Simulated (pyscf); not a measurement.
H₂N–SiH₂–OH (SMILES N[SiH2]O) + Cl–AlH–Cl (SMILES [Cl][AlH][Cl]) -> HO–SiH₂–NH–Al(Cl)–Cl (SMILES O[SiH2][NH][Al]([Cl])[Cl]) + H₂ (SMILES [H][H]) (four-centre exchange; singlet surface; H–N, Al–H broken, Al–N, H–H formed). Single points on ωB97X-D3(BJ)/def2-SVP structures (PySCF, gas phase). Energies in kcal/mol from the separated reactants.

| level | barrier | reaction energy |
|---|---|---|
| PBE/def2-TZVP | -0.9 | -24.5 |
| r²SCAN/def2-TZVP | -4.0 | -30.0 |
| B3LYP-D3(BJ)/def2-TZVP | -0.9 | -28.1 |
| PBE0-D3(BJ)/def2-TZVP | (withheld) | -28.4 |
| ωB97M-D3(BJ)/def2-TZVP | 1.2 | -28.0 |
| HF/def2-TZVP | (withheld) | (withheld) |

Q: Some entries are withheld; supply them.

A: 
- PBE0-D3(BJ)/def2-TZVP, barrier: -2.8
- HF/def2-TZVP, barrier: 18.1
- HF/def2-TZVP, reaction energy: -22.6

On the reactant side the descent ends in an adduct with a Al–N contact, 38.1 kcal/mol under the separated species and 35.8 kcal/mol under the saddle at ωB97X-D3(BJ)/def2-TZVP. On the product side the descent ends in H₂ beside HO–SiH₂–NH–Al(Cl)–Cl, which has an Al–O contact within the molecule (not fully relaxed), 5.4 kcal/mol over the separated products and 25.2 kcal/mol under the saddle at ωB97X-D3(BJ)/def2-TZVP. At PBE, r²SCAN, B3LYP-D3(BJ), PBE0-D3(BJ) the saddle lies under the separated reactants, which points to a path from their complex (located at ωB97X-D3(BJ) alone). What is counted as formed (Al–N) is already present as a longer contact in the reactant adduct; forming that adduct is a step of its own. At the saddle there is also a short Al–H contact that neither side keeps. At ωB97X-D3(BJ)/def2-TZVP the barrier from the zero used here is -2.2 kcal/mol. HO–SiH₂–NH–Al(Cl)–Cl is closed into a four-membered ring by a dative Al–O contact, which also brings Al and Si close across the ring. This is the saddle that the search found; another between the same sides may lie lower.
